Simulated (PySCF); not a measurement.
Donors bound to Zr(F)4. Gas-phase values, no solvent. One relaxed conformer stands for each flexible species; it need not be the lowest. Strings in code marks are SMILES.

The HOMO–LUMO gap from two functionals at the same geometries (BP86-D3(BJ)/def2-SVP), both in PySCF: PBE-D3(BJ)/def2-TZVP and B3LYP-D3(BJ)/def2-TZVP. B3LYP has the VWN-RPA correlation part, as in Gaussian. 

| species | PBE-D3(BJ)/def2-TZVP (eV) | B3LYP-D3(BJ)/def2-TZVP (eV) |
|---|---|---|
| free Lewis acid ([Zr(F)4]) | 7.77 | 10.11 |
| free base NH3 (`N`) | 6.28 | 8.05 |
| adduct with H2O ([Zr(F)4(H2O)]) | 7.20 | 9.48 |
| free base H2O (`O`) | 6.82 | 8.90 |
| adduct with CH3OH ([Zr(F)4(CH3OH)]) | 6.52 | 8.66 |
| free base CH3OH (`CO`) | 6.34 | 8.30 |
| free base N(CH3)3 (`CN(C)C`) | 5.11 | 6.72 |
| free base pyridine (`c1ccncc1`) | 4.04 | 6.09 |
| adduct with CH3CN ([Zr(F)4(CH3CN)]) | 6.57 | 8.91 |
| free base CH3CN (`CC#N`) | 7.60 | 9.53 |

Over these rows, drawn at random from the members with no instability flagged (it was tested for open shells, ions and some series alone), PBE minus B3LYP-D3(BJ): mean -2.05 eV, from -2.34 eV to -1.61 eV.
